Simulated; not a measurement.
A nudged elastic band was laid between two geometries of H + H5NSi (8 atoms, charge 0, multiplicity 2).

Computed with UKS PBE0-D4/def2-SVP.

| Item | Value |
| --- | --- |
| movable images | 5 |
| climbing image | yes |
| spring | 5.0 eV/Å² |
| optimiser | quadratic models (default) |
| start path | through a guess of the saddle point |
| force threshold | 0.05 eV/Å |
| iteration limit | 60 |
| end points | relaxed |

First end point:

```xyz
8
Properties=species:S:1:pos:R:3
H 1.030 -0.886 0.859
N 1.016 0.047 0.464
Si -0.213 0.456 -0.687
H -1.423 -2.094 1.395
H 1.296 0.732 1.157
H -1.612 0.598 -0.155
H 0.153 1.765 -1.307
H -0.247 -0.618 -1.726
```

Last end point:

```xyz
8
Properties=species:S:1:pos:R:3
H 0.222 -2.104 1.598
N 0.504 0.141 0.474
Si -0.246 0.813 -0.979
H 0.084 -2.760 1.967
H 0.870 0.878 1.092
H -1.508 1.514 -0.571
H 0.648 1.807 -1.656
H -0.574 -0.289 -1.924
```

Problem. Which bonds break or form, and what moves?

Solution. Bonds broken: H1–N2. Bonds formed: H1–H4. H + H5NSi becomes H2 + H4NSi.

Problem. Give the energies along the band, and the barrier.

Solution. The forces met the threshold. The highest image is number 3 of 0 to 6, 0.61 eV above the first end and 0.18 eV above the last; the last end lies 0.43 eV above the first. A vibrational analysis at the climbing image gives one clearly imaginary mode, 898i cm⁻¹: a first-order saddle point.

```tsv
image	path coordinate (Å)	energy (eV)	H1–N2 (Å)	H1–H4 (Å)
0	0.00	0.00	1.01	2.79
1	0.69	0.00	1.01	2.48
2	1.38	0.04	1.02	1.80
3	2.08	0.61	1.43	0.86
4	2.86	0.45	2.19	0.77
5	3.64	0.43	2.47	0.76
6	4.42	0.43	2.53	0.77
```

Problem. What is the geometry of the highest image?

Solution. 
```xyz
8
Properties=species:S:1:pos:R:3
H 0.325 -1.267 1.011
N 0.875 -0.061 0.483
Si -0.237 0.520 -0.765
H -0.248 -1.786 1.386
H 0.851 0.512 1.335
H -1.578 0.974 -0.276
H 0.440 1.684 -1.417
H -0.427 -0.575 -1.757
```

Problem. What are the harmonic wavenumbers there?

Solution. 898i, 134, 265, 589, 631, 672, 770, 860, 909, 921, 944, 962, 1097, 2210, 2223, 2261, 2543, 3507 cm⁻¹.

Run time: 46 s on 2 threads of AMD EPYC 9R14 (Zen 4), with other jobs on the host, peak memory 0.15 GiB.
